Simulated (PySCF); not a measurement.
# Identify the compound

An unknown has the formula C$_{5}$H$_{6}$O. Its calculated NMR data are:

¹H NMR (400 MHz, computed): δ 7.48 (m, 1H), 6.48 (m, 1H), 6.19 (m, 1H), 2.35 (s, 3H).

¹³C{¹H} NMR (computed): δ 159.7 (C), 147.3 (CH), 116.5 (CH), 112.3 (CH), 16.1 (CH3).

[PySCF 2.14.0 with density-fitted response routines: structure optimised with PBE0-D3(BJ)/def2-TZVP; shielding tensors at B97-2/pcSseg-2 (GIAO); single conformer; isolated molecule; equivalent nuclei averaged; non-relativistic Hamiltonian]

Chemical shifts δ = σref − σ; ¹H, ¹³C vs TMS, all at this level.

What is the structure?

Results:


- Rings plus π bonds: 3 (1 ring in the answer).
- 5 carbon signals for 5 carbons: no two carbons are equivalent.
- Carbon types of the structure: 1 × C, 3 × CH, 1 × CH3, which accounts for all hydrogens.
- δC 159.7: substituted aromatic carbon next to the ring oxygen.
- δC 147.3: aromatic CH next to the ring oxygen.
- δC 116.5, 112.3: aromatic CH.
- δC 16.1: methyl carbon on an aromatic ring; a saturated carbon with 1 carbon neighbour and no heteroatom attached.
- δH 7.48: hydrogen on an aromatic CH next to the ring oxygen; it sits in the deshielding region of the aromatic ring current.
- δH 6.48, 6.19: hydrogen on an aromatic CH; aromatic region.
- δH 2.35: hydrogen on a methyl carbon on an aromatic ring; benzylic-type position, deshielded by the ring.

These data were computed for `Cc1ccco1`.

The data come from this structure; uniqueness wasn't tested.

Shifts are as computed. Against solution values, carbons near 30 ppm lie about +3 ppm off and those near 130 ppm about +7 ppm. Of 1211 compounds with measured shifts, 218 miss one by over three times the rms of a fit or turn the order of signals round; such compounds aren't used in these exercises. Multiplicities follow the n + 1 count of equivalent neighbours, as no J values were calculated; m marks all less simple cases, F and P coupling included.

The B97-2/pcSseg-2 NMR shielding run behind this (12 atoms in its input) took 32 s of wall time on one thread of Arm Neoverse V1, with a peak memory of 1.4 GiB. The host was shared with other jobs.
